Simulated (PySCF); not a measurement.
Compound: C5H2N (charge +1).
SMILES: `C#CC#CC#[NH+]`

Method used: PBE0-D3(BJ)/def2-SVP geometry optimisation, gas phase in PySCF.

Masses are those of the commonest isotopes; rigid-rotor values at the optimised geometry. 

(1) What are the moment of inertia and the rotational constant?

(2) List the first levels of a rigid rotor in a Σ state.

(3) Where do the first rotational lines fall?

(4) Estimate the classical rotational partition function at 10 K, 25 K and 298.15 K.

Results:

(1) I = 393.853 u·Å², B = 505379 MHz·u·Å²/I = 1283 MHz (0.0428 cm⁻¹, or 0.062 K as hB/k).

(2) E(J) = BJ(J+1): J = 1: 0.086, J = 2: 0.257, J = 3: 0.514, J = 4: 0.856, J = 5: 1.284, J = 6: 1.798 cm⁻¹.

(3) The dipole is 2.62 D (about the centre of mass, as the species is charged); J+1 ← J lies at 2B(J+1): 1 ← 0 at 2.57 GHz, 2 ← 1 at 5.13 GHz, 3 ← 2 at 7.70 GHz, 4 ← 3 at 10.27 GHz, 5 ← 4 at 12.83 GHz, 6 ← 5 at 15.40 GHz.

(4) Point group C∞v, symmetry number σ = 1; q = kT/(σhB), k/h = 20836.6 MHz/K: 162 at 10 K, 406 at 25 K, 4840 at 298.15 K.

No PBE0-D3(BJ)/def2-SVP frequencies stand behind this structure, so it isn't proved a minimum. Zero-point vibration and centrifugal distortion are left out.

Cost: the PBE0-D3(BJ)/def2-SVP geometry optimisation behind this (8 atoms in its input) took 15 s of wall time on one thread of Arm Neoverse V2, with a peak memory of 0.37 GiB. The host was shared with other jobs, which can slow a run.
